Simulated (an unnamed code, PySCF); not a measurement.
Molecule: iminoborane, sum formula BNH$_{2}$, net charge 0, singlet state. SMILES: N=B
Geometry from a B3LYP-D3(BJ)/def2-TZVP (unnamed code) optimisation:
```xyz
4

B      0.0000     0.0000    -0.6920
N      0.0000     0.0000     0.5409
H      0.0000     0.0000    -1.8589
H      0.0000     0.0000     1.5327
```
Charge 0, spin multiplicity 1.


Wanted: enthalpy of formation at 298 K (from the atomisation energy, B3LYP-D3(BJ)/def2-TZVP harmonic zero-point and thermal terms from PySCF, and the atoms' enthalpies of formation in the G2/97 table, which holds older values for B and Si; no spin-orbit terms, and no core term in the frozen-core levels), in kcal/mol. Cores are frozen in the correlated levels unless marked. UHF or UKS for open shells. No spin-orbit coupling. No relativistic terms. The coupled-cluster limit lacks core correlation, which all-electron functionals hold. CBS(X,Y): correlation extrapolated as X^-3; Hartree-Fock from the larger set. The bracket is a focal-point correction in the basis named.

```tsv
level	program	enthalpy of formation at 298 K (kcal/mol)
HF-D4/def2-TZVPD	PySCF + dftd4	116.5
PBE-D4/def2-TZVPD	unnamed code + dftd4	1.4
BLYP-D4/def2-TZVPD	unnamed code + dftd4	4.1
PBE0/6-31G*	unnamed code	17.9
TPSSh-D3(BJ)/def2-TZVPD	PySCF + dftd3	12.5
r2SCAN0-D4/def2-TZVPD	unnamed code + dftd4	21.3
CAM-B3LYP-D4/def2-TZVPD	unnamed code + dftd4	7.1
MP2/def2-SVP	unnamed code	25.1
MP2/def2-TZVPP	unnamed code	15.6
RI-MP2/CBS(cc-pVTZ,cc-pVQZ)	unnamed code	4.9
CCSD/CBS(def2-TZVPP,def2-QZVPP)	unnamed code	22.1
CCSD(T)/def2-QZVPP	unnamed code	18.7
RI-MP2/CBS(aug-cc-pVTZ,aug-cc-pVQZ)+[CCSD(T)-MP2]/aug-cc-pVDZ	unnamed code	15.3
RI-MP2/CBS(cc-pVTZ,cc-pVQZ)+[CCSD(T)-MP2]/cc-pVQZ	unnamed code	14.4
CCSD(T)/CBS(aug-cc-pVTZ,aug-cc-pVQZ)	unnamed code	14.4
```
